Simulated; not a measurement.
# MoOs: from a trial structure to a relaxed crystal

Level of theory: DFT PBE, scalar-relativistic, plane waves, PAW. Cutoff 420 eV, Γ-centred k mesh, Gaussian smearing, no spin polarisation in the final step.

The start puts MoOs on the rock salt structure type (Fm-3m, No. 225), with Mo in place of Na, Os in place of Cl, at a guessed volume.

```
CELL_PARAMETERS angstrom
0.00000 2.47898 2.47898
2.47898 0.00000 2.47898
2.47898 2.47898 0.00000
ATOMIC_POSITIONS crystal
Mo 0.00000 0.00000 0.00000
Os 0.50000 0.50000 0.50000
```

Cell and atoms relax at zero pressure; the relaxation can't lower the symmetry of the start. After a coarse first stage the cell is made exact in the group found at 0.06 Å.

The zero of energy is the elements' standard structures at the same level; no fitted shifts are applied.

Question: Which crystal results?

Answer: It keeps Fm-3m (No. 225). The result has the rock salt structure. Conventional cell: a = 5.155 Å. Mo is coordinated by 6 Os at 2.58 Å; Os has 6 Mo at 2.58 Å.

```xyz
2
Lattice="0.0000 2.5775 2.5775 2.5775 0.0000 2.5775 2.5775 2.5775 0.0000" Properties=species:S:1:pos:R:3 pbc="T T T"
Mo    0.0000    0.0000    0.0000
Os    2.5775    2.5775    2.5775
```

Question: What are its volume, energy, density and gap?

Answer: The volume per atom is 17.12 Å³. The density is 13.88 g/cm³, the energy over the elements is 1.10 eV/atom and the gap on the 18×18×18 mesh is 0 eV (a metal).

The final run used a 18×18×18 mesh on its 2-atom cell and 0.10 eV smearing. The k mesh leaves about 4 meV/atom of noise in metals. Spin–orbit coupling is left out. Symmetry constrained the relaxation, so the result can be a saddle point. The steps took of the order of 18 core-seconds in all.

Cost: 3 runs of about 0.29 core-minutes in all, on Intel Xeon Platinum 8581C (Emerald Rapids) (shared hosts).